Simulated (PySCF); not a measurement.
# BH (SMILES [BH]): PBE/ccECP-cc-pVDZ (core potential)

What is the vertical singlet–triplet gap of BH at PBE/ccECP-cc-pVDZ (core potential)? Input form: a Python script.

Program for the calculation: PySCF 2.14.0.

12 further runs of the same task are left out: 12 set aside as unsound or not needed.

## Step 1: The structure to begin with

BH: 2 atoms, total charge 0, spin state singlet. As SMILES, `[BH]`. The bond length is the measured one.

Bond lengths: B1–H2 1.232 Å.

## Step 2: A single-point energy at PBE/ccECP-cc-pVDZ (core potential)

The input, calc.py:

```python
from pyscf import gto, dft

mol = gto.M(
    atom='B 0.000000 0.000000 0.000000; H 0.000000 0.000000 1.232400',
    verbose=3,
    basis='ccecp-cc-pvdz',
    max_memory=1860,
    ecp='ccecp',
    spin=0,
    charge=0,
)

mf = dft.RKS(mol, xc='pbe')
mf.conv_tol = 1e-10
mf.grids.level = 5
mf.kernel()
if not mf.converged:
    mf = mf.newton().run(mf.mo_coeff, mf.mo_occ)

etot = mf.e_tot
print('Final energy', etot)
```

The run is started by

```bash
$ OMP_NUM_THREADS=1 python calc.py
```

Log:

```text
converged SCF energy = -3.22565746239908
Final energy -3.2256574623990777
```

Run time: 0.92 s. Hardware: 1 thread of Arm Neoverse V2, shared host; peak memory 0.16 GiB.

## Step 3: The triplet, same level

The input, input.xyz:

```xyz
2
BH
B      0.000000     0.000000     0.000000
H      0.000000     0.000000     1.232400
```

The input, input.py:

```python
from pyscf import gto, dft

mol = gto.M(
    atom='input.xyz',
    max_memory=1860,
    verbose=3,
    ecp='ccecp',
    basis='ccecp-cc-pvdz',
    spin=2,
    charge=0,
)

calc0 = dft.UKS(mol, xc='pbe')
calc0.grids.level = 5
calc0.conv_tol = 1e-10
calc0.kernel()
if not calc0.converged:
    calc0 = calc0.newton().run(calc0.mo_coeff, calc0.mo_occ)

e_final = calc0.e_tot
print('E(%s) = %.9f' % ('PBE', e_final))
```

The run is started by

```bash
$ OMP_NUM_THREADS=1 python input.py
```

Log:

```text
WARN: HOMO -0.143396530401503 >= LUMO -0.240204843745576

converged SCF energy = -3.19629747812455  <S^2> = 2.0011186  2S+1 = 3.0007456
E(PBE) = -3.196297478
```

It took 1.8 s on 1 thread of Arm Neoverse V2, shared host; peak memory 0.17 GiB.

## Step 4: Summary of results

At PBE/ccECP-cc-pVDZ (core potential):

```
                                        quantity        value
                           singlet: total energy  -3.22566 Eh
                          singlet: dipole moment       1.69 D
                            singlet: HOMO energy     -5.38 eV
                            singlet: LUMO energy     -3.25 eV
                          singlet: HOMO–LUMO gap      2.13 eV
                           triplet: total energy  -3.19630 Eh
                          triplet: dipole moment       0.28 D
     triplet: HOMO energy (highest over α and β)     -4.32 eV
      triplet: LUMO energy (lowest over α and β)     -3.71 eV
                                   triplet: ⟨S²⟩        2.001
vertical energy of the triplet above the singlet     0.799 eV
```

What this shows: At this shape the triplet lies 0.80 eV (77.1 kJ/mol) above the singlet.
